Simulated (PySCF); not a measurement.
Gas-phase reaction: C4H8 (1-butene) + H2 → C4H10 (isobutane)

Energies from PySCF (xtb for GFN2), thermal terms from the rigid-rotor harmonic-oscillator model, ideal gas at 1 bar. The comparison is the NASA 1993 polynomial table, which mixes measured and estimated data. † marks an energy on the PBE0/def2-TZVP geometry and frequencies; other levels use their own. All species are closed-shell singlets.

Levels: a) ωB97X-V/def2-TZVP†; b) BLYP/def2-TZVP†; c) HF/def2-TZVP†; d) GFN2-xTB.

Problem. Order the levels by the distance of their ΔH°(298 K) from the table for this reaction, closest first.

Solution. c (+5 kJ), a (-13 kJ), b (+29 kJ), d (-43 kJ)

The table gives -134 kJ. The order holds for this reaction alone, and for the 1993 entries, some of which have been revised since.
